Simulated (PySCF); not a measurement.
Homolysis of single bonds, series allyl-X. Isolated molecules, 0 K electronic values unless said otherwise. One relaxed conformer stands for each flexible species; it need not be the lowest. Strings in code marks are SMILES.

A: radical fragment (`[CH2]SC`)
B: radical fragment (`[CH2]N`)
C: radical fragment (`[CH2]F`)
D: radical fragment (`[C-]#[N+][CH2]`)
E: radical fragment (`[CH2]S`)
F: radical fragment (`[SeH]`)

Order them by highest occupied spin orbital (lowest first) at the level PBE0-D4/def2-TZVP (PySCF).

D (-7.05 eV), F (-6.98 eV), C (-6.41 eV), E (-5.24 eV), A (-4.91 eV), B (-4.38 eV)
